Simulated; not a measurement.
Relaxation of C2H (intended: SMILES [C]#C; every atom displaced at random, sigma 0.10 A; pre-relaxed with frozen-core CCSD(T)/6-31G). Method: frozen-core full CI/6-31G, unrestricted.

Input:
```yaml
crystal:
  periodic: [false, false, false]
  atoms:
    - { symbol: C, position_ang: [1.179751, 0.075546, 0.034072] }
    - { symbol: C, position_ang: [-0.054209, -0.003462, -0.00153] }
    - { symbol: H, position_ang: [-1.125541, -0.072084, -0.032542] }
basis:
  gaussian: { orbitals: "6-31G" }
correlation:
  method: fci
scf:
  omitted_lower_state_checks: [cluster_reference, increment]
magnetization:
  spin_polarized: true
  initial_magnetization: 1
relax:
  f_tol: 0.004
  max_steps: 150
  escape_saddle: false
```

Output:

```
[...]
these checks for a lower state are left out or cut short: cluster_reference, increment
integrals: 0.00 GiB planned
451 factors; integrals over basis functions are off by at most 4.0e-8 eV
mean field: 0.05 GiB planned
mean field evaluation 1: about -2069.5550 eV, gradient 1.1e1 eV
mean field evaluation 2: about -2069.5624 eV, gradient 1.1e1 eV
mean field evaluation 4: about -2070.8855 eV, gradient 3.5e0 eV
mean field evaluation 8: about -2071.4899 eV, gradient 9.8e-1 eV
mean field evaluation 16: about -2071.5651 eV, gradient 2.9e-6 eV
mean field evaluation 32: about -2070.7237 eV, gradient 8.3e-1 eV
mean field evaluation 64: about -2070.7985 eV, gradient 1.3e-6 eV
mean field evaluation 96: about -2069.8719 eV, gradient 7.6e0 eV
mean field evaluation 128: about -2070.7985 eV, gradient 3.6e-6 eV
mean field evaluation 160: about -2070.8281 eV, gradient 3.3e-5 eV
mean field -2071.56505221 eV, -76.1286115115 hartree, gradient 2.9e-6 eV, S^2 1.338363; 10 other end points of the search recorded, 0 dependent functions left out
2 core orbitals not correlated
reference -2070.81241520 eV, -76.1009526117 hartree; 5, 4 occupied and 13, 14 virtual orbitals, 451 factors
configuration interaction: 7.66 GiB planned
state -2076.33072779 eV, -76.3037468589 hartree
the calculation of the forces begins
relax step   1: F+E_penalty+E_count = -2076.33072779 eV  Δ(F+E_penalty+E_count) = +0.000e0 eV  max|allowed force component| = 3.640e-1 eV/Å  Δτ_max = 0.0000 Å  (784 SCF iters, accepted)
these checks for a lower state are left out or cut short: starts, cluster_reference, orbital_swaps, neighbouring_geometries, increment
integrals: 0.00 GiB planned
451 factors; integrals over basis functions are off by at most 4.0e-8 eV
mean field: 0.05 GiB planned
mean field -2071.56390302 eV, -76.1285692795 hartree, gradient 5.6e-7 eV, S^2 1.352754; 0 other end points of the search recorded, 0 dependent functions left out
mean field evaluation 192: about -2070.7831 eV, gradient 2.9e0 eV
2 core orbitals not correlated
reference -2070.79126950 eV, -76.1001755213 hartree; 5, 4 occupied and 13, 14 virtual orbitals, 451 factors
configuration interaction: 7.66 GiB planned
state -2076.33146448 eV, -76.3037739318 hartree
the calculation of the forces begins
relax step   2: F+E_penalty+E_count = -2076.33146448 eV  Δ(F+E_penalty+E_count) = -7.367e-4 eV  max|allowed force component| = 1.779e-2 eV/Å  Δτ_max = 0.0027 Å  (33 SCF iters, accepted)
these checks for a lower state are left out or cut short: starts, cluster_reference, orbital_swaps, neighbouring_geometries, increment
integrals: 0.00 GiB planned
451 factors; integrals over basis functions are off by at most 4.1e-8 eV
mean field: 0.05 GiB planned
mean field -2071.56366911 eV, -76.1285606834 hartree, gradient 5.5e-7 eV, S^2 1.353529; 0 other end points of the search recorded, 0 dependent functions left out
2 core orbitals not correlated
reference -2070.78995174 eV, -76.1001270945 hartree; 5, 4 occupied and 13, 14 virtual orbitals, 451 factors
configuration interaction: 7.66 GiB planned
state -2076.33146737 eV, -76.3037740380 hartree
the calculation of the forces begins
relax step   3: F+E_penalty+E_count = -2076.33146737 eV  Δ(F+E_penalty+E_count) = -2.891e-6 eV  max|allowed force component| = 1.433e-3 eV/Å  Δτ_max = 0.0002 Å  (36 SCF iters, accepted)
these checks for a lower state are left out or cut short: cluster_reference, increment
integrals: 0.00 GiB planned
451 factors; integrals over basis functions are off by at most 4.1e-8 eV
mean field: 0.05 GiB planned
mean field evaluation 224: about -2070.0516 eV, gradient 9.4e0 eV
mean field evaluation 256: about -2071.5637 eV, gradient 3.0e-5 eV
mean field evaluation 288: about -2070.8162 eV, gradient 4.8e-3 eV
mean field evaluation 320: about -2070.8162 eV, gradient 4.1e-3 eV
mean field evaluation 352: about -2070.8145 eV, gradient 1.7e-5 eV
mean field evaluation 384: about -2070.8085 eV, gradient 2.8e-2 eV
mean field -2071.56366911 eV, -76.1285606834 hartree, gradient 5.5e-7 eV, S^2 1.353529; 12 other end points of the search recorded, 0 dependent functions left out
2 core orbitals not correlated
reference -2070.78995174 eV, -76.1001270945 hartree; 5, 4 occupied and 13, 14 virtual orbitals, 451 factors
configuration interaction: 7.66 GiB planned
state -2076.33146737 eV, -76.3037740380 hartree
the calculation of the forces begins
Total energy: -2076.33146737 eV, -76.3037740380 hartree
Atom 0 at     1.182635     0.075731     0.034157 Å, force    -0.000015     0.000007     0.000029 eV/Å
Atom 1 at    -0.055348    -0.003536    -0.001566 Å, force     0.001433     0.000075    -0.000022 eV/Å
Atom 2 at    -1.127286    -0.072195    -0.032591 Å, force    -0.001418    -0.000082    -0.000007 eV/Å
Dipole moment:    -0.146671    -0.009394    -0.004244 e Å
Checks for a lower state left out: cluster_reference, increment
```

Vibrations at the relaxed geometry, end of the output:

```
mean field evaluation 480: about -2070.7876 eV, gradient 2.9e0 eV
2 core orbitals not correlated
reference -2070.78761022 eV, -76.1000410453 hartree; 5, 4 occupied and 13, 14 virtual orbitals, 451 factors
configuration interaction: 7.66 GiB planned
state -2076.33135039 eV, -76.3037697390 hartree
the calculation of the forces begins
Total energy: -2076.33146738 eV, -76.3037740380 hartree
Atom 0 at     1.182635     0.075731     0.034157 Å, force    -0.000009     0.000007     0.000029 eV/Å
Atom 1 at    -0.055348    -0.003536    -0.001566 Å, force     0.001425     0.000075    -0.000023 eV/Å
Atom 2 at    -1.127286    -0.072195    -0.032591 Å, force    -0.001416    -0.000082    -0.000007 eV/Å
Dipole moment:    -0.146671    -0.009394    -0.004244 e Å
Vibrations: 366.61 366.61 1947.01 3413.21 cm⁻¹, zero-point energy 0.377745 eV
Checks for a lower state left out: cluster_reference, increment
```

Outcome: the intended bonds are there; minimum. Full CI is exact only within this basis and frozen core, and gives the lowest state of the symmetry of its starting determinant. Bonds are judged by distance (1.2 times the sum of covalent radii, 1.32 for bridging hydrogen, 1.5 where pieces are held stiffly; atoms across a flat four-ring of two O, N, S or halogen bridges, and doubly bridged s-block atoms, are not joined).
